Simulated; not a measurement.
**Ligand exchange: C2H6S + AlH(SH)2 → CH4S2 + AlH(CH3)(SH)**

Species: C2H6S (dimethyl sulfide) `CSC`, singlet; AlH(SH)2, singlet; CH4S2 (methyl hydrodisulfide) `CSS`, singlet; AlH(CH3)(SH), singlet. The partners trade CH3 for SH: S–CH3 and Al–SH bonds give way to S–SH and Al–CH3.

Shapes, held fixed at every level: PBE0-D4/def2-TZVP. Flexible molecules stand in one conformer, not always the lowest. Programs: an electronic-structure code. The zero-point and thermal change to 298 K, harmonic and unscaled (PBE0-D4/def2-TZVP), is -4.1 kJ/mol.

| level | kind | ΔH(298 K) (kJ/mol) | less CCSD(T)/CBS estimate | core time (sum over the molecules) |
| --- | --- | --- | --- | --- |
| PBE-D4/def2-TZVPP | GGA | +79.9 | -11.4 | 21 s |
| r2SCAN-D4/def2-TZVPP | meta-GGA | +86.8 | -4.5 | 35 s |
| wB97M-V/def2-TZVPP | range-separated hybrid | +86.5 | -4.8 | 79 s |
| CCSD/def2-SVP | coupled cluster or CI | +107.9 | +16.6 | – |
| CCSD(T)/def2-TZVPP | coupled cluster or CI | +94.4 | +3.1 | 3.6 min |
| CCSD/def2-TZVPP | coupled cluster or CI | +95.5 | +4.2 | – |
| CCSD(T)/CBS estimate | coupled cluster or CI | +91.3 | 0.0 | 5.5 min |

The highest level, CCSD(T)/CBS estimate, gives ΔH(298 K) = +91.3 kJ/mol; the levels span +79.9 to +107.9. The column of differences is taken from that level and isn't an error. No measured value is set beside it here. The CBS estimate extrapolates MP2 from def2-TZVPP and def2-QZVPP and adds CCSD(T) − MP2 in the triple-zeta set, cores frozen. Core time is wall time times threads, on shared x86 and Arm servers, and rough.

Run times: 24 of the runs behind this (inputs of 6 to 9 atoms) took 1 s to 2.4 min of wall time each (median 6.3 s), on 2 threads (processor not recorded). For example: CCSD(T)/def2-SVP single point (4 runs), 1 to 3.9 s each; r2SCAN-D4/def2-TZVPP single point (4 runs), 3.1 to 6 s each; wB97M-V/def2-TZVPP single point (4 runs), 6.5 to 15 s each; PBE0-D4/def2-TZVP vibrational analysis (4 runs), 57 s to 2.4 min each. Each time covers all that its run computed. The program was a development build.
